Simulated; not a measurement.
Input file:

```yaml
crystal:
  periodic: [false, false, false]
  atoms:
    - {symbol: C, position_ang: [-0.002063, 1.200529, 0.000000]}
    - {symbol: S, position_ang: [-0.002063, -0.598272, 0.000000]}
    - {symbol: H, position_ang: [1.045062, 1.521364, 0.000000]}
    - {symbol: H, position_ang: [-0.477424, 1.602744, 0.895197]}
    - {symbol: H, position_ang: [-0.477424, 1.602744, -0.895197]}
basis:
  gaussian: {orbitals: 6-31G}
magnetization: {spin_polarized: true, initial_magnetization: 1}
correlation: {method: ccsdtq, electrons: outside_noble_gas}
```

```sh
$ dft run in.yaml --threads 2 --pin off --events-out ev --progress --plain --max-ram 34560MiB --backend cuda --devices 0, --max-vram 37GiB
```

The program prints:

```
624 factors; integrals over basis functions are off by at most 2.1e-7 eV
mean field evaluation 1: about -11892.3360 eV, gradient 8.6e0 eV
mean field evaluation 2: about -11892.3339 eV, gradient 8.6e0 eV
mean field evaluation 4: about -11893.0558 eV, gradient 6.9e-1 eV
mean field evaluation 8: about -11893.0654 eV, gradient 5.6e-3 eV
mean field evaluation 16: about -11893.0668 eV, gradient 2.9e-1 eV
mean field evaluation 32: about -11893.0274 eV, gradient 2.1e-1 eV
mean field evaluation 64: about -11893.0253 eV, gradient 5.0e-1 eV
mean field evaluation 96: about -11893.0648 eV, gradient 2.0e-1 eV
mean field -11893.06542728 eV, -437.0620930434 hartree, gradient 1.1e-6 eV, S^2 0.753866; 7 other end points of the search recorded, 0 dependent functions left out
determinant -11893.06542728 eV, -437.0620930434 hartree, with singles and doubles -11897.16929013 eV, -437.2129072214 hartree
determinant -11893.02783070 eV, -437.0607113945 hartree, with singles and doubles -11897.12794980 eV, -437.2113879922 hartree
determinant -11893.06542728 eV, -437.0620930434 hartree, with singles and doubles -11897.16921466 eV, -437.2129044480 hartree
determinant -11893.02783070 eV, -437.0607113945 hartree, with singles and doubles -11897.12788015 eV, -437.2113854326 hartree
6 core orbitals not correlated: weight in the atoms' cores, before any rotation towards them, 1.000 or more for the frozen orbitals, at most 0.000 for the correlated occupied ones
reference -11893.06542728 eV, -437.0620930434 hartree; 7, 6 occupied and 15, 16 virtual orbitals, 624 factors
second order -3.48213044 eV of doubles, -0.00000000 eV of singles
cycle   1  -3.89207634 eV  change   -4.1e-1 eV  update   5.8e-2
cycle   2  -4.14173283 eV  change   -2.5e-1 eV  update   2.3e-2
cycle   3  -4.19066025 eV  change   -4.9e-2 eV  update   9.4e-3
cycle   4  -4.19181381 eV  change   -1.2e-3 eV  update   3.4e-3
cycle   5  -4.19273549 eV  change   -9.2e-4 eV  update   1.4e-3
cycle   6  -4.19243076 eV  change    3.0e-4 eV  update   6.7e-4
cycle   7  -4.19228127 eV  change    1.5e-4 eV  update   2.5e-4
cycle   8  -4.19235356 eV  change   -7.2e-5 eV  update   1.2e-4
cycle   9  -4.19240463 eV  change   -5.1e-5 eV  update   4.3e-5
cycle  10  -4.19237379 eV  change    3.1e-5 eV  update   2.0e-5
cycle  11  -4.19238339 eV  change   -9.6e-6 eV  update   9.2e-6
cycle  12  -4.19238651 eV  change   -3.1e-6 eV  update   3.4e-6
cycle  13  -4.19238834 eV  change   -1.8e-6 eV  update   1.5e-6
cycle  14  -4.19238916 eV  change   -8.2e-7 eV  update   6.1e-7
Total energy: -11897.25781644 eV, -437.2161605033 hartree
```

Ran on 2 threads of AMD EPYC 7R13 with a shared H100 80 GB, shared host: 34 s wall, 0.99 GiB peak host memory.
